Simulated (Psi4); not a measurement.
# SiNH4O− (SMILES N[SiH-]O) at B3LYP/cc-pVTZ-F12 (density fitting, sweep point 2), part 2 of 2

Psi4 1.11. Earlier steps stand in the parts before.

**3. The distorted shape at the same level**

Contents of job.py:

```python
import psi4

psi4.set_memory(1600000000)
psi4.set_num_threads(1)
psi4.core.set_output_file('h4nosi.out', False)

mol = psi4.geometry("""
-1 1
N     -1.46317714     1.50436561    -0.49464148
Si     1.08492956     2.53364274     1.61922506
O      3.57434138     1.00944634     0.28972714
H     -1.35209904     2.42175206    -2.17887879
H     -3.15833707     1.99456057     0.26003954
H      0.32750843     0.68532052     3.77241680
H      2.86867985    -2.03372326    -0.68050927
units bohr
symmetry c1
""")

psi4.set_options(dict(puream=True, scf_type='df', dft_radial_points=99, dft_spherical_points=590))

result, w = psi4.energy("b3lyp/cc-pVTZ-F12", molecule=mol, return_wfn=True)
print(f'total energy {result:.8f} hartree = {result * 27.211386:.5f} eV')
```

On the command line:

```sh
$ python job.py
```

h4nosi.out:

```text
=> Loading Basis Set <=

    Name: CC-PVTZ-F12
    Role: ORBITAL
    Keyword: BASIS

         ---------------------------------------------------------
                                   SCF
                              RKS Reference
                        1 Threads,   1525 MiB Core
         ---------------------------------------------------------

  ==> Geometry <==

    Molecular point group: c1
    Full point group: C1

    Geometry (in Bohr), charge = -1, multiplicity = 1:

       Center              X                  Y                   Z               Mass
    ------------   -----------------  -----------------  -----------------  -----------------
         N           -2.522922035738    -0.288796634430    -1.207325644579    14.003074004430
         SI           0.025184664262     0.740480495570     0.906540895421    27.976926534650
         O            2.514596484262    -0.783715904430    -0.422957024579    15.994914619570
         H           -2.411843935738     0.628589815570    -2.891562954579     1.007825032230
         H           -4.218081965738     0.201398325570    -0.452644624579     1.007825032230
         H           -0.732236465738    -1.107841724430     3.059732635421     1.007825032230
         H            1.808934954262    -3.826885504430    -1.393193434579     1.007825032230

  Running in c1 symmetry.

  Rotational constants: A =      0.60134  B =      0.24912  C =      0.19282 [cm^-1]
  Rotational constants: A =  18027.62388  B =   7468.52968  C =   5780.74424 [MHz]
  Nuclear repulsion =  105.569667488286214

  Charge       = -1
  Multiplicity = 1
  Electrons    = 34
  Nalpha       = 17
  Nbeta        = 17

  ==> Algorithm <==

  SCF Algorithm Type is DF.
  DIIS enabled.
  MOM disabled.
  Fractional occupation disabled.
  Guess Type is SAD.
  Energy threshold   = 1.00e-06
  Density threshold  = 1.00e-06
  Integral threshold = 1.00e-12

  ==> Primary Basis <==

  Basis Set: CC-PVTZ-F12
    Blend: CC-PVTZ-F12
    Number of shells: 86
    Number of basis functions: 240
    Number of Cartesian functions: 272
    Spherical Harmonics?: true
    Max angular momentum: 3

  ==> DFT Potential <==

   => LibXC <=

    Version 7.1.2

   => Composite Functional: B3LYP <=

    B3LYP Hyb-GGA Exchange-Correlation Functional

    Deriv               =              1
    GGA                 =           TRUE
    Meta                =          FALSE

    Exchange Hybrid     =           TRUE
    MP2 Hybrid          =          FALSE

   => Exchange Functionals <=

    0.0800   Slater exchange
    0.7200         Becke 88

   => Exact (HF) Exchange <=

    0.2000               HF

   => Correlation Functionals <=

    0.1900   Vosko, Wilk & Nusair (VWN5_RPA)
    0.8100   Lee, Yang & Parr

   => LibXC Density Thresholds  <==

    XC_HYB_GGA_XC_B3LYP:  1.00E-15

   => Molecular Quadrature <=

    Radial Scheme          =       TREUTLER
    Pruning Scheme         =           NONE
    Nuclear Scheme         =       TREUTLER

    Blocking Scheme        =         OCTREE
    BS radius alpha        =              1
    Pruning alpha          =              1
    Radial Points          =             99
    Spherical Points       =            590
    Total Points           =         395169
    Total Blocks           =           2870
    Max Points             =            256
    Max Functions          =            235
    Weights Tolerance      =       1.00E-15

   => Loading Basis Set <=

    Name: (CC-PVTZ-F12 AUX)
    Role: JKFIT
    Keyword: DF_BASIS_SCF

  ==> Integral Setup <==

  DFHelper Memory: AOs need 0.254 GiB; user supplied 0.254 GiB.
  SCF_SUBTYPE=INCORE selected. In-core MEM_DF algorithm will be used.
  Using in-core AOs.

  ==> MemDFJK: Density-Fitted J/K Matrices <==

    J tasked:                   Yes
    K tasked:                   Yes
    wK tasked:                   No
    Memory [MiB]:               260
    Algorithm:                 Core
    Schwarz Cutoff:           1E-12
    Mask sparsity (%):       2.1007
    Fitting Condition:        1E-10

   => Auxiliary Basis Set <=

  Basis Set: (CC-PVTZ-F12 AUX)
    Blend: CC-PVQZ-JKFIT
    Number of shells: 148
    Number of basis functions: 564
    Number of Cartesian functions: 739
    Spherical Harmonics?: true
    Max angular momentum: 5

  Cached 33.3% of DFT collocation blocks in 0.699 [GiB].

  Minimum eigenvalue in the overlap matrix is 1.0118706513E-04.
  Reciprocal condition number of the overlap matrix is 1.0712360115E-05.
    Using symmetric orthogonalization.

  ==> Pre-Iterations <==

  SCF Guess: Superposition of Atomic Densities via on-the-fly atomic UHF (no occupation information).

   -------------------------
    Irrep   Nso     Nmo
   -------------------------
     A        240     240
   -------------------------
    Total     240     240
   -------------------------

  ==> Iterations <==

                           Total Energy        Delta E     RMS |[F,P]|

   @DF-RKS iter SAD:  -421.05268750865099   -4.21053e+02   0.00000e+00
   @DF-RKS iter   1:  -421.11063019353503   -5.79427e-02   5.41609e-03 ADIIS/DIIS
   @DF-RKS iter   2:  -411.20828405234420    9.90235e+00   1.23780e-02 ADIIS/DIIS
   @DF-RKS iter   3:  -421.14409317218906   -9.93581e+00   4.39503e-03 ADIIS/DIIS
   @DF-RKS iter   4:  -421.67936487819020   -5.35272e-01   2.18685e-03 ADIIS/DIIS
   @DF-RKS iter   5:  -421.89316091335888   -2.13796e-01   9.28283e-04 ADIIS/DIIS
   @DF-RKS iter   6:  -421.91045628539791   -1.72954e-02   7.26584e-04 ADIIS/DIIS
   @DF-RKS iter   7:  -421.93272214537825   -2.22659e-02   2.25705e-04 ADIIS/DIIS
   @DF-RKS iter   8:  -421.93508391909296   -2.36177e-03   5.09649e-05 DIIS
   @DF-RKS iter   9:  -421.93520206983573   -1.18151e-04   1.01378e-05 DIIS
   @DF-RKS iter  10:  -421.93520633036400   -4.26053e-06   4.12364e-06 DIIS
   @DF-RKS iter  11:  -421.93520695903692   -6.28673e-07   1.37141e-06 DIIS
   @DF-RKS iter  12:  -421.93520704884509   -8.98082e-08   1.87094e-07 DIIS
  Energy and wave function converged.

  ==> Post-Iterations <==

   Electrons on quadrature grid:
      Ntotal   =   33.9999996546 ; deviation = -3.454e-07

    Orbital Energies [Eh]
    ---------------------

    Doubly Occupied:

       1A    -65.908119     2A    -18.916788     3A    -14.121341
       4A     -5.072559     5A     -3.431438     6A     -3.430959
       7A     -3.429553     8A     -0.707103     9A     -0.664047
      10A     -0.307079    11A     -0.291730    12A     -0.188183
      13A     -0.158180    14A     -0.130879    15A     -0.102453
      16A     -0.083622    17A     -0.004327

    Virtual:

      18A      0.078453    19A      0.107808    20A      0.120511
      21A      0.127665    22A      0.145481    23A      0.186205
      24A      0.190192    25A      0.194234    26A      0.210724
      27A      0.214951    28A      0.241739    29A      0.250775
      30A      0.283616    31A      0.286653    32A      0.294374
      33A      0.305207    34A      0.326553    35A      0.331283
      36A      0.370186    37A      0.390113    38A      0.405578
      39A      0.410117    40A      0.432077    41A      0.467266
      42A      0.469830    43A      0.476383    44A      0.499571
      45A      0.526969    46A      0.531414    47A      0.544058
      48A      0.553261    49A      0.580521    50A      0.594615
      51A      0.627155    52A      0.646823    53A      0.667848
      54A      0.694350    55A      0.703024    56A      0.724951
      57A      0.732924    58A      0.742088    59A      0.770452
      60A      0.798948    61A      0.806630    62A      0.826385
      63A      0.845215    64A      0.858568    65A      0.885788
      66A      0.932244    67A      0.938497    68A      0.957978
      69A      0.978867    70A      0.989869    71A      1.021136
      72A      1.052025    73A      1.064256    74A      1.068764
      75A      1.098355    76A      1.103754    77A      1.108988
      78A      1.147677    79A      1.183108    80A      1.200399
      81A      1.228931    82A      1.266901    83A      1.298519
      84A      1.318188    85A      1.362483    86A      1.371168
      87A      1.408698    88A      1.439117    89A      1.458774
      90A      1.503603    91A      1.512954    92A      1.520756
      93A      1.561428    94A      1.605979    95A      1.621889
      96A      1.636094    97A      1.658422    98A      1.663381
      99A      1.725829   100A      1.740426   101A      1.780853
     102A      1.791632   103A      1.811356   104A      1.818147
     105A      1.829416   106A      1.856284   107A      1.873033
     108A      1.892981   109A      1.898552   110A      1.906940
     111A      1.942793   112A      1.962034   113A      1.971670
     114A      1.979316   115A      2.009134   116A      2.016851
     117A      2.062247   118A      2.066750   119A      2.100266
     120A      2.131887   121A      2.152265   122A      2.167875
     123A      2.207722   124A      2.241513   125A      2.257836
     126A      2.272987   127A      2.318302   128A      2.339316
     129A      2.381190   130A      2.390656   131A      2.418208
     132A      2.424054   133A      2.464897   134A      2.486494
     135A      2.528633   136A      2.545949   137A      2.580159
     138A      2.589439   139A      2.637333   140A      2.664087
     141A      2.699974   142A      2.712774   143A      2.797256
     144A      2.812097   145A      2.846341   146A      2.868357
     147A      2.880628   148A      2.941462   149A      2.987652
     150A      3.002444   151A      3.055976   152A      3.120958
     153A      3.169549   154A      3.238591   155A      3.287513
     156A      3.314202   157A      3.337789   158A      3.363382
     159A      3.470184   160A      3.489926   161A      3.569983
     162A      3.611451   163A      3.701094   164A      3.763185
     165A      3.802062   166A      3.866896   167A      3.929958
     168A      3.974949   169A      4.099039   170A      4.159852
     171A      4.185221   172A      4.296676   173A      4.374229
     174A      4.427455   175A      4.464147   176A      4.677070
     177A      4.985277   178A      5.205851   179A      5.223214
     180A      5.271383   181A      5.309949   182A      5.342633
     183A      5.363337   184A      5.496158   185A      5.530046
     186A      5.613735   187A      5.694628   188A      5.872934
     189A      6.054831   190A      6.161965   191A      6.289901
     192A      6.457498   193A      6.469368   194A      6.630126
     195A      6.713536   196A      6.729714   197A      6.801763
     198A      6.814698   199A      6.857229   200A      6.886995
     201A      6.966565   202A      7.023173   203A      7.076510
     204A      7.482764   205A      7.732455   206A      7.897010
     207A      8.245358   208A      8.279782   209A      8.969544
     210A      9.077225   211A      9.160268   212A      9.375123
     213A      9.518734   214A      9.525327   215A      9.591809
     216A      9.658777   217A      9.700080   218A     10.019262
     219A     10.192882   220A     10.270386   221A     10.319613
     222A     10.724186   223A     10.904429   224A     10.980855
     225A     11.098244   226A     11.130727   227A     11.193992
     228A     11.225110   229A     11.432493   230A     17.999354
     231A     18.139847   232A     18.189509   233A     28.795007
     234A     29.171513   235A     29.269164   236A     30.729780
     237A     36.296641   238A     36.453319   239A     37.024241
     240A     40.275521

    Final Occupation by Irrep:
              A
    DOCC [    17 ]
    NA   [    17 ]
    NB   [    17 ]

  @DF-RKS Final Energy:  -421.93520704884509

   => Energetics <=

    Nuclear Repulsion Energy =            105.5696674882862141
    One-Electron Energy =                -799.1726041680308299
    Two-Electron Energy =                 302.3415524850636871
    DFT Exchange-Correlation Energy =     -30.6738228541641682
    Empirical Dispersion Energy =           0.0000000000000000
    VV10 Nonlocal Energy =                  0.0000000000000000
    Total Energy =                       -421.9352070488450863

Computation Completed

Properties will be evaluated at   0.000000,   0.000000,   0.000000 [a0]

Properties computed using the SCF density matrix

 Multipole Moments:

 ------------------------------------------------------------------------------------
     Multipole            Electronic (a.u.)      Nuclear  (a.u.)        Total (a.u.)
 ------------------------------------------------------------------------------------

 L = 1.  Multiply by 2.5417464519 to convert [e a0] to [Debye]
 Dipole X            :          1.4397474           -2.7443245           -1.3045771
 Dipole Y            :          2.7662641           -2.0293158            0.7369482
 Dipole Z            :          0.7436520           -0.8210316           -0.0773796
 Magnitude           :                                                    1.5003338

 ------------------------------------------------------------------------------------

	total time  =         44 seconds =       0.73 minutes
```

On the terminal:

```text
total energy -421.93520705 hartree = -11481.44179 eV
```

Wall time 46 s (1 thread of Intel Xeon Platinum 8488C (Sapphire Rapids), shared host); peak memory 1.3 GiB.

**4. Outcome**

What follows sums up all 2 parts.

Level: B3LYP/cc-pVTZ-F12 (density fitting, sweep point 2).

```
                                                              quantity          value
                                             first shape: total energy  -422.04154 Eh
                                              first shape: HOMO energy        0.67 eV
                                              first shape: LUMO energy        3.03 eV
    first shape: HOMO–LUMO gap (to an unbound level, set by the basis)        2.36 eV
                                         distorted shape: total energy  -421.93521 Eh
                                          distorted shape: HOMO energy       -0.12 eV
                                          distorted shape: LUMO energy        2.13 eV
distorted shape: HOMO–LUMO gap (to an unbound level, set by the basis)        2.25 eV
     energy change with the O3–H7 bond stretched from 0.962 to 1.731 Å       2.893 eV
```

In words: With the O3–H7 bond stretched from 0.962 to 1.731 Å the energy rises by 2.89 eV (67 kcal/mol). The first shape isn't relaxed at this level, so the change isn't measured from a minimum. The HOMO (first shape) lies at positive energy, 0.67 eV; only total energies tell whether the electron is bound.
